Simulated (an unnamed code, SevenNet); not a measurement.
**Chalcopyrite CdGeAs2: enthalpy of formation by level of theory**

No measured value is used here.

```
level (code)            value (eV/atom)
----------------------  ---------------
SevenNet-l3i5                    -0.099
LDA (unnamed code)                     -0.053
PBE (unnamed code)                     -0.097
revPBE (unnamed code)              (withheld)
PBEsol-D3(BJ) (unnamed code)       (withheld)
rVV10 (unnamed code)               (withheld)
r²SCAN (unnamed code)                  -0.149
r²SCAN-D4 (unnamed code)               -0.144
PBE0 (unnamed code)                    -0.148
```

Task: What belongs in the gaps?

Result: 
- revPBE (unnamed code), value (eV/atom): -0.082
- PBEsol-D3(BJ) (unnamed code), value (eV/atom): 0.000
- rVV10 (unnamed code), value (eV/atom): -0.067

PBE, revPBE, rVV10, r²SCAN: an element that serves as reference has a cell well above its measured volume. Under revPBE the layers of the arsenic reference came apart in the relaxation, so that value is taken against nearly separate arsenic sheets, not bulk grey arsenic. PBE0: exact exchange on metals is sensitive to the k mesh and can open a false gap. PBE0: the run warned that the count of filled bands differs between k points. Values are at the level's own equilibrium cell; PBE0 at the r²SCAN cell. Cutoffs differ between the levels. The unnamed code's density-functional and Hartree–Fock values are scalar-relativistic unless marked +SOC, with PAW data made under PBE.

Machine-learned potentials (SevenNet-l3i5) are trained on DFT data: a solid inside that data is no test of them.
